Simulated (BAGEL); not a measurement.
# ROHF/6-31G(d) (density fitting with qzvpp-jkfit, spherical functions) run of SiH2SF (SMILES F[SiH]S)

What is the energy change on altering one bond length of SiH2SF at ROHF/6-31G* (density fitting with qzvpp-jkfit, spherical functions)? 

The calculation is run with BAGEL 1.2.2.

3 further runs of the same task are left out: 2 that didn't finish, 1 set aside as unsound or not needed.

### 1 The structure to begin with

The species is SiH2SF (5 atoms), meant as a doublet with charge 0. As SMILES, `F[SiH]S`. The coordinates come from a PBE0-D4/def2-TZVP relaxation. This is one conformer, not always the lowest.

Bond lengths: F1–Si2 1.603 Å, Si2–S3 2.122 Å, Si2–H4 1.489 Å, S3–H5 1.344 Å. Angles: F1–Si2–S3 112.5°, F1–Si2–H4 107.6°, S3–Si2–H4 105.3°, Si2–S3–H5 95.0°.

### 2 The energy at ROHF/6-31G(d) (density fitting with qzvpp-jkfit, spherical functions)

The input, calc.json:

```json
{ "bagel" : [

{
  "title" : "molecule",
  "basis" : "6-31gs.json",
  "df_basis" : "qzvpp-jkfit",
  "angstrom" : true,
  "geometry" : [
    { "atom" : "F", "xyz" : [      -1.242300,      -0.527200,       1.134200 ] },
    { "atom" : "Si", "xyz" : [      -0.629400,      -0.168000,      -0.303300 ] },
    { "atom" : "S", "xyz" : [       1.400700,       0.438500,      -0.191800 ] },
    { "atom" : "H", "xyz" : [      -0.621800,      -1.416500,      -1.115500 ] },
    { "atom" : "H", "xyz" : [       1.142700,       1.599500,       0.435000 ] }
  ]
},

{ "title" : "rohf", "charge" : 0, "nopen" : 1 },

{ "title" : "print", "file" : "orbitals.molden", "orbitals" : true }

]}
```

The basis set 6-31G* is read from a file made from the Basis Set Exchange's data (not shown).

The run is started by

```sh
BAGEL_NUM_THREADS=1 BAGEL calc.json > calc.out
```

Output:

```text
* using 1 threads per process

  ===============================================================
  ===============================================================

  *** Geometry ***

  { "atom" : "F", "xyz" : [     -2.347607,     -0.996264,      2.143327 ] },
  { "atom" : "Si", "xyz" : [     -1.189394,     -0.317474,     -0.573154 ] },
  { "atom" : "S", "xyz" : [      2.646939,      0.828645,     -0.362449 ] },
  { "atom" : "H", "xyz" : [     -1.175032,     -2.676797,     -2.107989 ] },
  { "atom" : "H", "xyz" : [      2.159390,      3.022617,      0.822031 ] },

  Number of auxiliary basis functions:      369

  Since a DF basis is specified, we compute 2- and 3-index integrals:
    o Being stored without compression. Storage requirement is 0.009 GB

  Number of basis functions:       54
  Number of electrons      :       41

    * METHOD: MOLECULE                             0.10

  *** Open-shell HF ***

  === Nuclear Repulsion ===
   142.4844046987

      * DIIS with orbital gradients will be used.

  === ROHF iteration (6-31gs.json) ===
      0       -786.92247726          0.04454001           0.05
      1       -787.01572378          0.02935232           0.05
      2       -787.04783688          0.01822715           0.05
      3       -787.06724220          0.00145531           0.05
      4       -787.06788166          0.00044965           0.05
      5       -787.06803363          0.00015104           0.05
      6       -787.06806666          0.00003355           0.05
      7       -787.06807916          0.00001223           0.05
      8       -787.06808132          0.00000443           0.05
      9       -787.06808160          0.00000134           0.05
     10       -787.06808173          0.00000051           0.05
     11       -787.06808174          0.00000024           0.05
     12       -787.06808174          0.00000009           0.05
     13       -787.06808173          0.00000003           0.05
     14       -787.06808173          0.00000001           0.05
     15       -787.06808173          0.00000000           0.05
    * SCF iteration converged.

    * S^2 (ROHF) is 0.7500

    * Permanent dipole moment:
           (    0.302348,    -0.420196,     0.359136) a.u.

    * METHOD: ROHF                                 0.91

    * METHOD: PRINT                                0.01

  ===============================================================
```

Wall time 1.2 s (1 thread of Arm Neoverse V2, shared host); peak memory 0.08 GiB.

### 3 The distorted shape, same level

The input, calc.json:

```json
{ "bagel" : [

{
  "title" : "molecule",
  "basis" : "6-31gs.json",
  "df_basis" : "qzvpp-jkfit",
  "angstrom" : true,
  "geometry" : [
    { "atom" : "F", "xyz" : [   -1.113295,   -1.107723,    0.820787 ] },
    { "atom" : "Si", "xyz" : [   -0.500395,   -0.748523,   -0.616713 ] },
    { "atom" : "S", "xyz" : [    1.529705,   -0.142023,   -0.505213 ] },
    { "atom" : "H", "xyz" : [   -0.492795,   -1.997023,   -1.428913 ] },
    { "atom" : "H", "xyz" : [    1.142700,    1.599500,    0.435000 ] }
  ]
},
{
  "title" : "rohf",
  "nopen" : 1
},
{
  "title" : "print",
  "file" : "orbitals.molden",
  "orbitals" : true
}

]}
```

The basis set 6-31G* is read from a file made from the Basis Set Exchange's data (not shown).

The run is started by

```sh
BAGEL_NUM_THREADS=1 BAGEL calc.json > calc.out
```

Output:

```text
* using 1 threads per process

  ===============================================================
  ===============================================================

  *** Geometry ***

  { "atom" : "F", "xyz" : [     -2.103823,     -2.093293,      1.551063 ] },
  { "atom" : "Si", "xyz" : [     -0.945610,     -1.414503,     -1.165419 ] },
  { "atom" : "S", "xyz" : [      2.890724,     -0.268385,     -0.954714 ] },
  { "atom" : "H", "xyz" : [     -0.931248,     -3.773827,     -2.700254 ] },
  { "atom" : "H", "xyz" : [      2.159390,      3.022617,      0.822031 ] },

  Number of auxiliary basis functions:      369

  Since a DF basis is specified, we compute 2- and 3-index integrals:
    o Being stored without compression. Storage requirement is 0.009 GB

  Number of basis functions:       54
  Number of electrons      :       41

    * METHOD: MOLECULE                             0.10

  *** Open-shell HF ***

  === Nuclear Repulsion ===
   139.8430260398

      * DIIS with orbital gradients will be used.

  === ROHF iteration (6-31gs.json) ===
      0       -786.82104424          0.04437674           0.05
      1       -786.91652835          0.02927591           0.05
      2       -786.95147428          0.01815308           0.05
      3       -786.97176123          0.00193655           0.05
      4       -786.97352336          0.00076102           0.05
      5       -786.97396109          0.00031634           0.05
      6       -786.97406285          0.00010090           0.05
      7       -786.97409079          0.00004650           0.05
      8       -786.97409610          0.00002070           0.05
      9       -786.97409722          0.00000834           0.05
     10       -786.97409704          0.00000430           0.05
     11       -786.97409698          0.00000222           0.05
     12       -786.97409695          0.00000080           0.05
     13       -786.97409697          0.00000034           0.05
     14       -786.97409698          0.00000016           0.05
     15       -786.97409700          0.00000007           0.05
     16       -786.97409701          0.00000004           0.05
     17       -786.97409701          0.00000002           0.05
     18       -786.97409701          0.00000001           0.05
     19       -786.97409701          0.00000001           0.05
    * SCF iteration converged.

    * S^2 (ROHF) is 0.7500

    * Permanent dipole moment:
           (    0.318814,    -0.335618,     0.404531) a.u.

    * METHOD: ROHF                                 1.08

    * METHOD: PRINT                                0.01

  ===============================================================
```

Wall time 1.4 s (1 thread of Arm Neoverse V2, shared host); peak memory 0.08 GiB.

### 4 What came out

Level: ROHF/6-31G* (density fitting with qzvpp-jkfit, spherical functions).

| quantity | value |
| --- | --- |
| first shape: total energy | -787.06808 Eh |
| first shape: dipole moment | 1.60 D |
| first shape: ⟨S²⟩ | 0.750 |
| distorted shape: total energy | -786.97410 Eh |
| distorted shape: dipole moment | 1.56 D |
| distorted shape: ⟨S²⟩ | 0.750 |
| energy change with the S3–H5 bond stretched from 1.344 to 2.017 Å | 2.557 eV |

What this shows: With the S3–H5 bond stretched from 1.344 to 2.017 Å the energy rises by 2.56 eV (247 kJ/mol). The first shape isn't relaxed at this level, so the change isn't measured from a minimum.
